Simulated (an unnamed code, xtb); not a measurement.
**Redistribution: C4H8 + C2H7N → C3H7N + C3H8**

Gas-phase species: C4H8 (1-butene) `C=CCC`, singlet; C2H7N `CCN`, singlet; C3H7N (allylamine) `C=CCN`, singlet; C3H8 (propane) `CCC`, singlet. The partners trade CH3 for NH2; both sit on C, so the bond types are kept.

Shapes, held fixed at every level: PBE0-D4/def2-TZVP. Flexible molecules stand in one conformer, not always the lowest. Programs: unnamed code, xtb 6.7.1. The zero-point and thermal change to 298 K, harmonic and unscaled (PBE0-D4/def2-TZVP), is -0.2 kJ/mol.

```
               level                   kind  ΔH(298 K) (kJ/mol)  less CCSD(T)/CBS estimate
            GFN0-xTB         semi-empirical                +4.1                       -3.3
    SPW92/def2-TZVPP                    LDA                +9.2                       +1.8
   PBE-D4/def2-TZVPP                    GGA                +8.7                       +1.3
r2SCAN-D4/def2-TZVPP               meta-GGA                +8.6                       +1.2
   B2PLYP/def2-TZVPP          double hybrid                +7.7                       +0.3
        MP2/def2-SVP    perturbation theory                +8.6                       +1.2
      MP2/def2-TZVPP    perturbation theory                +7.7                       +0.3
       CCSD/def2-SVP  coupled cluster or CI                +7.6                       +0.2
CCSD(T)/CBS estimate  coupled cluster or CI                +7.4                        0.0
```

The highest level, CCSD(T)/CBS estimate, gives ΔH(298 K) = +7.4 kJ/mol; the levels span +4.1 to +9.2. The column of differences is taken from that level and isn't an error. No measured value is set beside it here. The CBS estimate extrapolates MP2 from def2-TZVPP and def2-QZVPP and adds CCSD(T) − MP2 in the triple-zeta set, cores frozen.

Cost: 43 timed runs behind this, on 1 to 2 threads of various AMD EPYC, Arm Neoverse and Intel Xeon processors (where recorded). Among them: PBE0-D4/def2-TZVP vibrational analysis in the unnamed code (4 runs, 10 to 12 atoms), 47 s to 1.8 min each on 2 threads. Some hosts were shared, and the unnamed code was a development build.
